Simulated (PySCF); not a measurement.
# Spin-rotation constants: SMILES [H]/P=C(/C)CC, C₄H₉P

Geometry:
| atom | x (Å) | y (Å) | z (Å) |
| --- | --- | --- | --- |
| C1 | -1.263 | -1.101 | -0.335 |
| C2 | -0.806 | 0.155 | 0.405 |
| C3 | 0.521 | 0.680 | -0.058 |
| C4 | 0.741 | 0.751 | -1.536 |
| P5 | 1.749 | 1.204 | 0.967 |
| H6 | -2.178 | -1.479 | 0.116 |
| H7 | -0.503 | -1.877 | -0.271 |
| H8 | -1.462 | -0.890 | -1.382 |
| H9 | -1.557 | 0.940 | 0.251 |
| H10 | -0.769 | -0.052 | 1.478 |
| H11 | -0.085 | 1.269 | -2.024 |
| H12 | 0.803 | -0.251 | -1.961 |
| H13 | 1.668 | 1.274 | -1.762 |
| H14 | 1.091 | 0.929 | 2.176 |

Method: PySCF 2.14.0, GIAO B3LYP/pcSseg-1 magnetisability, rotational g tensor and spin-rotation constants, non-relativistic, gas phase. Geometry: GFN2-xTB, dihedral held. The dihedral C1–C2–C3–C4 is held at 45°.

Problem. Give the nuclear spin-rotation constants along the inertial axes (H = +C I·J) beside the isotropic shieldings.

Solution. Rotational constants 6.6596, 2.4756, 1.9500 GHz. A star marks the isotopologue with that one atom substituted, in its own axes.
```tsv
atom	isotope	Caa (kHz)	Cbb (kHz)	Ccc (kHz)	mean (kHz)	σ (ppm)
P5	31P	11.966	7.453	3.075	7.498	99.0
H6	1H	-0.277	-0.124	-0.212	-0.204	30.6
H7	1H	-0.697	-0.301	0.039	-0.319	31.0
H8	1H	-0.563	-0.012	-0.210	-0.262	30.5
H9	1H	-0.673	-0.263	0.072	-0.288	28.9
H10	1H	-0.668	0.115	-0.209	-0.254	28.5
H11	1H	-0.523	-0.217	-0.044	-0.262	29.8
H12	1H	-0.438	-0.231	-0.046	-0.238	29.5
H13	1H	-0.061	-0.113	-0.226	-0.133	28.9
H14	1H	-0.585	0.197	-0.210	-0.199	25.9
C1	13C*	0.957	0.369	0.277	0.534	165.8
C2	13C*	1.217	0.468	0.416	0.701	133.5
C3	13C*	3.242	2.030	0.301	1.857	-56.6
C4	13C*	1.226	0.374	0.298	0.633	154.0
```
For the geometry as given, no vibrational averaging.

The PySCF run behind this (14 atoms in its input) took 14 s of wall time on one thread of Arm Neoverse V1, with a peak memory of 0.7 GiB. The host was shared, so the time is rough.
